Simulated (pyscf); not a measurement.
Four-centre exchange: `[BH]=[NH]` + `[NH3]` -> `[BH]=[NH]` + `[NH3]`

Gas phase, singlet surface, charge 0. Bonds broken: B1–H6, H3–N5. Bonds formed: B1–H3, N5–H6. PySCF, gas phase, ωB97X-D3(BJ)/def2-SVP geometries. Correlated levels are frozen-core, on RHF or UHF. ΔMP2 is the change of the MP2 total energy from the triple- to the quadruple-zeta basis.

Transition state (Å):

```xyz
8

B      0.0104     0.1501    -1.3010
N      0.1834    -0.4002    -2.4271
H     -0.8313     1.4425     0.2569
H      0.3204    -0.8353    -3.3163
N     -0.3786     1.3818     1.2184
H      0.2849     0.6536     0.8147
H      0.0909     2.2475     1.5034
H     -1.0034     1.0081     1.9402
```

One imaginary mode, 804i cm⁻¹; descent along it reached the two sides named.

```
bond   change  reactant side (Å)  saddle  product side
-----  ------  -----------------  ------  ------------
B1–H6  breaks              1.189   2.192           4.2
H3–N5  breaks              1.020   1.065         2.519
B1–H3   forms                4.2   2.192         1.189
N5–H6   forms              2.522   1.065         1.020
```

Electronic energies relative to the separated reactants (kcal/mol):

| level | barrier | reaction energy | reverse barrier |
|---|---|---|---|
| ωB97X-D3(BJ)/def2-TZVP | 58.0 | 0.0 | 58.0 |
| PBE/def2-TZVP | 51.8 | 0.0 | 51.8 |
| r²SCAN/def2-TZVP | 55.9 | 0.0 | 55.9 |
| B3LYP-D3(BJ)/def2-TZVP | 56.8 | 0.0 | 56.8 |
| PBE0-D3(BJ)/def2-TZVP | 54.0 | 0.0 | 54.0 |
| M06-2X/def2-TZVP | 58.6 | 0.0 | 58.6 |
| ωB97M-D3(BJ)/def2-TZVP | 56.6 | 0.0 | 56.6 |
| HF/def2-TZVP | 67.8 | 0.0 | 67.8 |
| MP2/def2-QZVPP | 59.3 | 0.0 | 59.3 |
| CCSD/def2-TZVPP | 60.1 | 0.0 | 60.1 |
| CCSD(T)/def2-TZVPP | 58.0 | 0.0 | 58.0 |
| CCSD(T)/def2-TZVPP + ΔMP2(QZVPP) | 58.5 | 0.0 | 58.5 |

With CCSD(T)/def2-TZVPP + ΔMP2(QZVPP) energies and thermal terms (ideal gas, 1 atm, RRHO with modes under 100 cm⁻¹ raised to 100, one conformer, R ln 2 for chiral ones without a mode under 150 cm⁻¹), in kcal/mol:

```json
[
 {"T (K)": "298", "ΔH‡": "59.3", "ΔG‡": "67.1", "ΔH": "0.0", "ΔG": "0.0"},
 {"T (K)": "600", "ΔH‡": "59.2", "ΔG‡": "75.0", "ΔH": "0.0", "ΔG": "0.0"},
 {"T (K)": "900", "ΔH‡": "59.2", "ΔG‡": "82.9", "ΔH": "0.0", "ΔG": "0.0"},
 {"T (K)": "1200", "ΔH‡": "59.4", "ΔG‡": "90.8", "ΔH": "0.0", "ΔG": "0.0"}
]
```

The reactants, which are also the products, form a dative adduct through the boron of HB=NH; the barriers above are counted from the separated molecules, not from it. The same reactants have a lower exit, through this adduct to H₂N–BH–NH₂ (barrier +3.8 kcal/mol at ωB97M-D3(BJ)/def2-TZVP, against +56.6 kcal/mol here). One saddle was located; it need not be the lowest between these sides. The CCSD(T) − MP2 part came from the unnamed code, without density fitting, on the same reference.
